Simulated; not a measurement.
An input meant for AlH2Cl (charge 0, singlet).

```yaml
crystal:
  periodic: [false, false, false]
  atoms:
    - {symbol: Al, position_ang: [0.082290, 0.137224, -0.000852]}
    - {symbol: H, position_ang: [1.653654, 0.044756, 0.013948]}
    - {symbol: H, position_ang: [-0.739573, 1.479648, -0.021135]}
    - {symbol: Cl, position_ang: [-0.996371, -1.661638, 0.008049]}
basis:
  gaussian: {orbitals: def2-SVPD}
magnetization: {spin_polarized: true, initial_magnetization: 1}
hamiltonian: {xc: {name: r2SCAN50}}
scf: {omitted_lower_state_checks: [starts]}
```

```sh
$ dft run in.yaml --threads 4 --pin off --events-out ev --progress --plain --max-ram 3916MiB
```

Output, abridged:

```
Error: a molecule whose nuclei and cores have a total charge of 32 cannot have a net charge of 0 together with 1 unpaired electrons
```

Question: Something in this input is off. What?

Answer: The number of unpaired electrons doesn't fit the electron count. The program refused the input.

Timing: the calculation behind this (4 atoms in its input) lasted 0.05 s of wall time on 4 threads of Arm Neoverse V2. The host was shared, so the time is rough. The program was a development build.
